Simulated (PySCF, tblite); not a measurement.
# C3H3NO: changes of charge, part 3 of 3

tblite 0.8.0 and PySCF 2.14.0. Atoms count from 0.

## 26. Single point (C₃H₃NO): OPBE/def2-SVPD

Geometry: PBE0-D3(BJ)/def2-SVP, that of another charge or spin state.

What the job is given:

```
{"job": {"kind": "sp", "xc": "OPBE", "basis": "def2-SVPD", "grid": 2}, "charge": 0, "multiplicity": 1}
C     -0.394341    -0.308651     0.902349
C     -0.355948     0.951327     0.196002
O      0.288715     0.741415    -0.925899
C      0.630316    -0.578679    -0.914253
N      0.231744    -1.215897     0.165230
H     -0.850137    -0.516770     1.874917
H     -0.733562     1.955461     0.410385
H      1.183439    -0.962459    -1.776647
```

The program printed:

```text
coarse grid: 7272 points
cycle   1  E = -245.7285260089  dE =  7.930e-01  |g| = 4.219e-01  |ddm| = 4.802e+00
cycle   2  E = -245.6262948260  dE =  1.022e-01  |g| = 7.955e-01  |ddm| = 3.614e+00
cycle   3  E = -245.7672859030  dE = -1.410e-01  |g| = 1.106e-01  |ddm| = 2.712e+00
cycle   4  E = -245.7692281073  dE = -1.942e-03  |g| = 6.848e-02  |ddm| = 2.015e-01
cycle   5  E = -245.7701975939  dE = -9.695e-04  |g| = 1.697e-02  |ddm| = 1.257e-01
cycle   6  E = -245.7702473142  dE = -4.972e-05  |g| = 7.978e-03  |ddm| = 4.533e-02
cycle   7  E = -245.7702604704  dE = -1.316e-05  |g| = 3.799e-03  |ddm| = 1.312e-02
cycle   8  E = -245.7702644777  dE = -4.007e-06  |g| = 2.430e-04  |ddm| = 5.157e-03
final grid: 71944 points
cycle   9  E = -245.7988619098  dE =  3.586e-05  |g| = 2.545e-02  |ddm| = 1.519e-01
cycle  10  E = -245.7982105421  dE =  6.514e-04  |g| = 6.211e-02  |ddm| = 8.778e-02
cycle  11  E = -245.7989678562  dE = -7.573e-04  |g| = 7.702e-03  |ddm| = 7.789e-02
cycle  12  E = -245.7989837172  dE = -1.586e-05  |g| = 8.346e-04  |ddm| = 1.433e-02
cycle  13  E = -245.7989838598  dE = -1.426e-07  |g| = 3.391e-04  |ddm| = 2.161e-03
cycle  14  E = -245.7989838844  dE = -2.459e-08  |g| = 1.617e-04  |ddm| = 6.114e-04
cycle  15  E = -245.7989838913  dE = -6.951e-09  |g| = 2.454e-05  |ddm| = 3.188e-04
converged SCF energy = -245.7989838913
```

Run time: 3.6 s. Hardware: 1 thread of AMD EPYC 9R45, shared host; peak memory 0.48 GiB.

## 27. Single point (C3H3NO+ (doublet), [CH]1C=[O+]C=N1): OPBE/def2-SVPD

Geometry: PBE0-D3(BJ)/def2-SVP.

The job, as its differences from that of step 26:

```diff
@@ -1,2 +1,2 @@
-{"job": {"kind": "sp", "xc": "OPBE", "basis": "def2-SVPD", "grid": 2}, "charge": 0, "multiplicity": 1}
+{"job": {"kind": "sp", "xc": "OPBE", "basis": "def2-SVPD", "grid": 2}, "charge": 1, "multiplicity": 2}
 C     -0.394341    -0.308651     0.902349
```

The program printed:

```text
final grid: 71944 points
cycle   1  E = -245.1737032424  dE =  2.476e-01  |g| = 6.753e-01  |ddm| = 2.439e+00
cycle   2  E = -244.2768177500  dE =  8.969e-01  |g| = 1.549e+00  |ddm| = 2.577e+00
cycle   3  E = -245.4005208459  dE = -1.124e+00  |g| = 3.372e-01  |ddm| = 1.948e+00
cycle   4  E = -245.4330386286  dE = -3.252e-02  |g| = 2.298e-01  |ddm| = 4.462e-01
cycle   5  E = -245.4554475115  dE = -2.241e-02  |g| = 8.203e-02  |ddm| = 2.775e-01
cycle   6  E = -245.4582267350  dE = -2.779e-03  |g| = 3.743e-02  |ddm| = 2.066e-01
cycle   7  E = -245.4587208961  dE = -4.942e-04  |g| = 2.105e-02  |ddm| = 8.811e-02
cycle   8  E = -245.4589563699  dE = -2.355e-04  |g| = 6.330e-03  |ddm| = 3.561e-02
cycle   9  E = -245.4589813516  dE = -2.498e-05  |g| = 1.351e-03  |ddm| = 2.250e-02
cycle  10  E = -245.4589824039  dE = -1.052e-06  |g| = 5.466e-04  |ddm| = 3.979e-03
cycle  11  E = -245.4589825376  dE = -1.337e-07  |g| = 2.857e-04  |ddm| = 1.128e-03
cycle  12  E = -245.4589825844  dE = -4.686e-08  |g| = 4.763e-05  |ddm| = 4.590e-04
cycle  13  E = -245.4589825858  dE = -1.405e-09  |g| = 8.972e-06  |ddm| = 1.084e-04
converged SCF energy = -245.4589825858
```

It took 5 s on 1 thread of AMD EPYC 9R45, shared host; peak memory 0.48 GiB.

## 28. Single point (C₃H₃NO): OPBE/def2-SVPD in acetonitrile

Geometry: PBE0-D3(BJ)/def2-SVP.

What the job is given:

```
{"job": {"kind": "sp", "xc": "OPBE", "basis": "def2-SVPD", "grid": 2, "solvent": "acetonitrile"}, "charge": 0, "multiplicity": 1}
C     -0.834591    -0.533258     0.248507
C     -0.669408     0.738183    -0.202775
O      0.657809     0.938413    -0.383392
C      1.232243    -0.223555    -0.032150
N      0.402467    -1.133716     0.350994
H     -1.755993    -1.052974     0.504497
H     -1.333106     1.566747    -0.431256
H      2.317175    -0.281008    -0.103766
```

The program printed:

```text
final grid: 71944 points
cycle   1  E = -245.8128555901  dE = -3.205e-04  |g| = 5.115e-02  |ddm| = 2.666e-01
cycle   2  E = -245.8097447419  dE =  3.111e-03  |g| = 1.247e-01  |ddm| = 5.425e-01
cycle   3  E = -245.8135063261  dE = -3.762e-03  |g| = 1.094e-02  |ddm| = 4.074e-01
cycle   4  E = -245.8135301983  dE = -2.387e-05  |g| = 3.408e-03  |ddm| = 2.726e-02
cycle   5  E = -245.8135323138  dE = -2.116e-06  |g| = 9.071e-04  |ddm| = 4.083e-03
cycle   6  E = -245.8135325037  dE = -1.899e-07  |g| = 1.455e-04  |ddm| = 1.300e-03
cycle   7  E = -245.8135325057  dE = -1.986e-09  |g| = 1.037e-04  |ddm| = 4.214e-04
cycle   8  E = -245.8135325085  dE = -2.864e-09  |g| = 1.533e-05  |ddm| = 1.790e-04
converged SCF energy = -245.8135325085
```

It took 1.5 s on 1 thread of AMD EPYC 9R45, shared host; peak memory 0.55 GiB.

## 29. Single point (C₃H₃NO+ (doublet), [CH]1C=[O+]C=N1): OPBE/def2-SVPD in acetonitrile

Geometry: PBE0-D3(BJ)/def2-SVP.

What the job is given:

```
{"job": {"kind": "sp", "xc": "OPBE", "basis": "def2-SVPD", "grid": 2, "solvent": "acetonitrile"}, "charge": 1, "multiplicity": 2}
C     -0.394341    -0.308651     0.902349
C     -0.355948     0.951327     0.196002
O      0.288715     0.741415    -0.925899
C      0.630316    -0.578679    -0.914253
N      0.231744    -1.215897     0.165230
H     -0.850137    -0.516770     1.874917
H     -0.733562     1.955461     0.410385
H      1.183439    -0.962459    -1.776647
```

The program printed:

```text
final grid: 71944 points
cycle   1  E = -245.5594067054  dE = -2.288e-04  |g| = 3.949e-02  |ddm| = 3.535e-01
cycle   2  E = -245.5562950730  dE =  3.112e-03  |g| = 8.947e-02  |ddm| = 2.911e-01
cycle   3  E = -245.5601750631  dE = -3.880e-03  |g| = 7.021e-03  |ddm| = 2.136e-01
cycle   4  E = -245.5601930745  dE = -1.801e-05  |g| = 2.329e-03  |ddm| = 8.084e-03
cycle   5  E = -245.5601950413  dE = -1.967e-06  |g| = 6.530e-04  |ddm| = 2.788e-03
cycle   6  E = -245.5601952199  dE = -1.786e-07  |g| = 3.269e-04  |ddm| = 1.259e-03
cycle   7  E = -245.5601952824  dE = -6.251e-08  |g| = 1.021e-04  |ddm| = 6.046e-04
cycle   8  E = -245.5601952906  dE = -8.181e-09  |g| = 4.443e-05  |ddm| = 3.591e-04
converged SCF energy = -245.5601952906
```

It took 2.4 s on 1 thread of AMD EPYC 9R45, shared host; peak memory 0.55 GiB.

## 30. Changes of charge: OPBE/def2-SVPD

This step combines the energies above: geometries from PBE0-D3(BJ)/def2-SVP, zero-point and thermal terms from PBE0-D3(BJ)/def2-SVP.

What the job is given:

```
{"job": {"kind": "rx", "dirs": [1], "geom": {"xc": "PBE0", "basis": "def2-SVP", "d3": "d3bj", "grid": 1}, "hess": 1, "level": {"xc": "OPBE", "basis": "def2-SVPD", "solvents": ["acetonitrile"]}}, "charge": 0, "multiplicity": 1}
C     -0.834591    -0.533258     0.248507
C     -0.669408     0.738183    -0.202775
O      0.657809     0.938413    -0.383392
C      1.232243    -0.223555    -0.032150
N      0.402467    -1.133716     0.350994
H     -1.755993    -1.052974     0.504497
H     -1.333106     1.566747    -0.431256
H      2.317175    -0.281008    -0.103766
```

Output (the driver's rows laid out field by field):

```text
ionisation and electron attachment, OPBE/def2-SVPD // PBE0-D3(BJ)/def2-SVP

row 1
  change                  oxidation
  charge                  1
  multiplicity            2
  vertical_ev             9.7125
  vertical_s2             0.758
  formula                 C3H3NO
  smiles                  [CH]1C=[O+]C=N1
  kept                    yes
  pieces                  1
  point_group             Cs
  adiabatic_electronic_ev 9.4531
  adiabatic_ev            9.4047
  free_energy_ev          9.3841
  s2                      0.76
  bonds_moved             0 1 1.359 1.445; 0 4 1.379 1.326; 1 2 1.354 1.311; 3 4 1.29 1.315
  spin_on                 1 C 0.478; 3 C 0.393; 0 C 0.274
  charge_moved            1 C 0.231; 0 C 0.178; 3 C 0.17; 4 N 0.112
  vertical_back_ev        9.2519
  relaxation_parent_ev    0.2012
  relaxation_ion_ev       0.2594
  reorganisation_ev       0.4606
  solution                solvent acetonitrile, absolute_potential_v 6.8246, solvation_parent_kj -18.78, solvation_ion_kj -265.73
```

It took 27 s on 1 thread of AMD EPYC 9R45, shared host; peak memory 0.54 GiB.

Energy taken up on oxidation, or given off on reduction (eV; adiabatic with zero-point energy):

```csv
change,product,vertical,adiabatic,free energy,reorganisation,⟨S²⟩
oxidation (multiplicity 2),[CH]1C=[O+]C=N1,9.71,9.40,9.38,0.46,0.76
```

On oxidation to multiplicity 2 charge changes most on C1 (+0.23 e), C0 (+0.18 e), C3 (+0.17 e); the spin sits on C1 (0.48), C3 (0.39), C0 (0.27); the bond C0–C1 goes from 1.359 to 1.445 Å; the absolute potential is 6.82 V in acetonitrile.

## 31. Single point (C₃H₃NO): M06-2X/cc-pVDZ

Geometry: PBE0-D3(BJ)/def2-SVP.

What the job is given:

```
{"job": {"kind": "sp", "xc": "M06-2X", "basis": "cc-pVDZ", "grid": 3, "scf": {"level_shift": 0.3, "max_cycle": 100}}, "charge": 0, "multiplicity": 1}
C     -0.834591    -0.533258     0.248507
C     -0.669408     0.738183    -0.202775
O      0.657809     0.938413    -0.383392
C      1.232243    -0.223555    -0.032150
N      0.402467    -1.133716     0.350994
H     -1.755993    -1.052974     0.504497
H     -1.333106     1.566747    -0.431256
H      2.317175    -0.281008    -0.103766
```

The program printed:

```text
final grid: 99768 points
cycle   1  E = -245.9060795731  dE =  1.312e+00  |g| = 6.086e-01  |ddm| = 5.204e+00
cycle   2  E = -245.9716092263  dE = -6.553e-02  |g| = 3.928e-01  |ddm| = 1.354e+00
cycle   3  E = -245.9992283501  dE = -2.762e-02  |g| = 7.191e-02  |ddm| = 5.084e-01
cycle   4  E = -246.0005448342  dE = -1.316e-03  |g| = 2.438e-02  |ddm| = 1.448e-01
cycle   5  E = -246.0007193521  dE = -1.745e-04  |g| = 8.191e-03  |ddm| = 4.451e-02
cycle   6  E = -246.0007512619  dE = -3.191e-05  |g| = 3.138e-03  |ddm| = 1.963e-02
cycle   7  E = -246.0007590997  dE = -7.838e-06  |g| = 1.440e-03  |ddm| = 8.774e-03
cycle   8  E = -246.0007613474  dE = -2.248e-06  |g| = 6.524e-04  |ddm| = 4.636e-03
cycle   9  E = -246.0007618539  dE = -5.066e-07  |g| = 3.135e-04  |ddm| = 2.023e-03
cycle  10  E = -246.0007619760  dE = -1.220e-07  |g| = 1.491e-04  |ddm| = 9.467e-04
cycle  11  E = -246.0007620042  dE = -2.819e-08  |g| = 6.910e-05  |ddm| = 4.425e-04
cycle  12  E = -246.0007620101  dE = -5.928e-09  |g| = 3.591e-05  |ddm| = 2.124e-04
level shift removed, Fock matrix diagonalised once more
converged SCF energy = -246.0007620101
```

Wall time 3.2 s (1 thread of AMD EPYC 9R45, shared host); peak memory 0.51 GiB.

## 32. Single point (C₃H₃NO+ (doublet)): M06-2X/cc-pVDZ

Geometry: PBE0-D3(BJ)/def2-SVP, that of another charge or spin state.

The job, as its differences from that of step 31:

```diff
@@ -1,2 +1,2 @@
-{"job": {"kind": "sp", "xc": "M06-2X", "basis": "cc-pVDZ", "grid": 3, "scf": {"level_shift": 0.3, "max_cycle": 100}}, "charge": 0, "multiplicity": 1}
+{"job": {"kind": "sp", "xc": "M06-2X", "basis": "cc-pVDZ", "grid": 3, "scf": {"level_shift": 0.3, "max_cycle": 100}}, "charge": 1, "multiplicity": 2}
 C     -0.834591    -0.533258     0.248507
```

The program printed:

```text
final grid: 99768 points
cycle   1  E = -245.4735751829  dE =  1.745e+00  |g| = 5.686e-01  |ddm| = 3.665e+00
cycle   2  E = -245.6038652587  dE = -1.303e-01  |g| = 3.219e-01  |ddm| = 1.335e+00
cycle   3  E = -245.6416992045  dE = -3.783e-02  |g| = 6.214e-02  |ddm| = 4.736e-01
cycle   4  E = -245.6437853606  dE = -2.086e-03  |g| = 2.272e-02  |ddm| = 1.579e-01
cycle   5  E = -245.6441455823  dE = -3.602e-04  |g| = 9.338e-03  |ddm| = 4.627e-02
cycle   6  E = -245.6442439377  dE = -9.836e-05  |g| = 4.644e-03  |ddm| = 2.040e-02
cycle   7  E = -245.6442861259  dE = -4.219e-05  |g| = 2.495e-03  |ddm| = 1.261e-02
cycle   8  E = -245.6443023144  dE = -1.619e-05  |g| = 1.261e-03  |ddm| = 8.583e-03
cycle   9  E = -245.6443066437  dE = -4.329e-06  |g| = 6.385e-04  |ddm| = 4.394e-03
cycle  10  E = -245.6443078376  dE = -1.194e-06  |g| = 3.479e-04  |ddm| = 2.123e-03
cycle  11  E = -245.6443082517  dE = -4.141e-07  |g| = 2.133e-04  |ddm| = 1.220e-03
cycle  12  E = -245.6443084237  dE = -1.720e-07  |g| = 1.406e-04  |ddm| = 7.609e-04
cycle  13  E = -245.6443085102  dE = -8.649e-08  |g| = 1.035e-04  |ddm| = 5.224e-04
cycle  14  E = -245.6443085705  dE = -6.027e-08  |g| = 7.845e-05  |ddm| = 4.854e-04
cycle  15  E = -245.6443086116  dE = -4.117e-08  |g| = 6.975e-05  |ddm| = 4.865e-04
cycle  16  E = -245.6443086292  dE = -1.753e-08  |g| = 4.203e-05  |ddm| = 2.563e-04
cycle  17  E = -245.6443086395  dE = -1.037e-08  |g| = 4.574e-05  |ddm| = 2.649e-04
cycle  18  E = -245.6443086443  dE = -4.780e-09  |g| = 3.173e-05  |ddm| = 1.663e-04
level shift removed, Fock matrix diagonalised once more
converged SCF energy = -245.6443086443
```

It took 8.6 s on 1 thread of AMD EPYC 9R45, shared host; peak memory 0.51 GiB.

## 33. Single point (C3H3NO): M06-2X/cc-pVDZ

Geometry: PBE0-D3(BJ)/def2-SVP, that of another charge or spin state.

What the job is given:

```
{"job": {"kind": "sp", "xc": "M06-2X", "basis": "cc-pVDZ", "grid": 3, "scf": {"level_shift": 0.3, "max_cycle": 100}}, "charge": 0, "multiplicity": 1}
C     -0.394341    -0.308651     0.902349
C     -0.355948     0.951327     0.196002
O      0.288715     0.741415    -0.925899
C      0.630316    -0.578679    -0.914253
N      0.231744    -1.215897     0.165230
H     -0.850137    -0.516770     1.874917
H     -0.733562     1.955461     0.410385
H      1.183439    -0.962459    -1.776647
```

The program printed:

```text
final grid: 99768 points
cycle   1  E = -245.8980304065  dE =  1.268e+00  |g| = 5.954e-01  |ddm| = 5.170e+00
cycle   2  E = -245.9622789170  dE = -6.425e-02  |g| = 3.830e-01  |ddm| = 1.322e+00
cycle   3  E = -245.9890304855  dE = -2.675e-02  |g| = 7.045e-02  |ddm| = 5.017e-01
cycle   4  E = -245.9903743737  dE = -1.344e-03  |g| = 2.451e-02  |ddm| = 1.459e-01
cycle   5  E = -245.9905678959  dE = -1.935e-04  |g| = 8.405e-03  |ddm| = 4.547e-02
cycle   6  E = -245.9906066746  dE = -3.878e-05  |g| = 3.654e-03  |ddm| = 2.063e-02
cycle   7  E = -245.9906176157  dE = -1.094e-05  |g| = 1.719e-03  |ddm| = 9.774e-03
cycle   8  E = -245.9906210547  dE = -3.439e-06  |g| = 8.004e-04  |ddm| = 5.492e-03
cycle   9  E = -245.9906218872  dE = -8.325e-07  |g| = 4.009e-04  |ddm| = 2.526e-03
cycle  10  E = -245.9906221005  dE = -2.132e-07  |g| = 1.989e-04  |ddm| = 1.228e-03
cycle  11  E = -245.9906221525  dE = -5.208e-08  |g| = 9.295e-05  |ddm| = 6.095e-04
cycle  12  E = -245.9906221640  dE = -1.141e-08  |g| = 5.023e-05  |ddm| = 2.950e-04
cycle  13  E = -245.9906221665  dE = -2.506e-09  |g| = 2.221e-05  |ddm| = 1.265e-04
level shift removed, Fock matrix diagonalised once more
converged SCF energy = -245.9906221665
```

It took 3.7 s on 1 thread of AMD EPYC 9R45, shared host; peak memory 0.51 GiB.

## 34. Single point (C3H3NO+ (doublet), [CH]1C=[O+]C=N1): M06-2X/cc-pVDZ

Geometry: PBE0-D3(BJ)/def2-SVP.

The job, as its differences from that of step 33:

```diff
@@ -1,2 +1,2 @@
-{"job": {"kind": "sp", "xc": "M06-2X", "basis": "cc-pVDZ", "grid": 3, "scf": {"level_shift": 0.3, "max_cycle": 100}}, "charge": 0, "multiplicity": 1}
+{"job": {"kind": "sp", "xc": "M06-2X", "basis": "cc-pVDZ", "grid": 3, "scf": {"level_shift": 0.3, "max_cycle": 100}}, "charge": 1, "multiplicity": 2}
 C     -0.394341    -0.308651     0.902349
```

The program printed:

```text
final grid: 99768 points
cycle   1  E = -245.4841594924  dE =  1.682e+00  |g| = 5.619e-01  |ddm| = 3.641e+00
cycle   2  E = -245.6140274856  dE = -1.299e-01  |g| = 3.132e-01  |ddm| = 1.325e+00
cycle   3  E = -245.6501352679  dE = -3.611e-02  |g| = 6.109e-02  |ddm| = 4.676e-01
cycle   4  E = -245.6522379378  dE = -2.103e-03  |g| = 2.300e-02  |ddm| = 1.575e-01
cycle   5  E = -245.6526331163  dE = -3.952e-04  |g| = 9.591e-03  |ddm| = 4.725e-02
cycle   6  E = -245.6527476734  dE = -1.146e-04  |g| = 5.124e-03  |ddm| = 2.162e-02
cycle   7  E = -245.6528002691  dE = -5.260e-05  |g| = 2.774e-03  |ddm| = 1.406e-02
cycle   8  E = -245.6528212721  dE = -2.100e-05  |g| = 1.414e-03  |ddm| = 1.000e-02
cycle   9  E = -245.6528269560  dE = -5.684e-06  |g| = 7.296e-04  |ddm| = 5.092e-03
cycle  10  E = -245.6528285639  dE = -1.608e-06  |g| = 3.979e-04  |ddm| = 2.563e-03
cycle  11  E = -245.6528291112  dE = -5.473e-07  |g| = 2.328e-04  |ddm| = 1.503e-03
cycle  12  E = -245.6528293070  dE = -1.958e-07  |g| = 1.401e-04  |ddm| = 8.741e-04
cycle  13  E = -245.6528293841  dE = -7.709e-08  |g| = 9.203e-05  |ddm| = 5.243e-04
cycle  14  E = -245.6528294245  dE = -4.041e-08  |g| = 6.279e-05  |ddm| = 3.944e-04
cycle  15  E = -245.6528294461  dE = -2.163e-08  |g| = 4.950e-05  |ddm| = 3.381e-04
cycle  16  E = -245.6528294539  dE = -7.758e-09  |g| = 2.800e-05  |ddm| = 1.675e-04
level shift removed, Fock matrix diagonalised once more
converged SCF energy = -245.6528294539
```

It took 7.7 s on 1 thread of AMD EPYC 9R45, shared host; peak memory 0.51 GiB.

## 35. Results

What follows sums up all 3 parts.

| quantity | value |
| --- | --- |
| strongest single infrared mode (GFN2-xTB) | 1453 cm⁻¹, 62 km/mol |
| zero-point energy (GFN2-xTB) | 35.7 kcal/mol |
| point group | Cs |
| rotational constants (main isotopes) | 10.18, 9.77, 4.98 GHz |
| surface potential, least and greatest | -1.66 V and 1.52 V |
| ionisation energy (wB97X-D3(BJ)/ma-def2-TZVP) | vertical 9.69 eV, adiabatic 9.44 eV |
| ionisation energy (B97-2/pcseg-2) | vertical 9.59 eV, adiabatic 9.35 eV |
| ionisation energy (OPBE/def2-SVPD) | vertical 9.71 eV, adiabatic 9.40 eV |

**Reading.** All 18 modes are real, so the xTB geometry is a minimum. The strongest single mode, at 1453 cm⁻¹, has its largest shares on C1, C0 and C3 (the list is cut at 3 atoms). Unscaled tight-binding wavenumbers are off by several per cent, some by more. Its intensities can rank the bands wrongly. The optimisation took 3 steps and gained 0.031 eV; among the close pairs (by a distance rule), C0–H5 changed most, from 1.070 to 1.088 Å (PBE0/def2-SVP). At wB97X-D3(BJ)/ma-def2-TZVP, relaxation with the zero-point term after oxidation moves the energy taken up from 9.69 eV (vertical) to 9.44 eV (adiabatic, with zero-point energy).
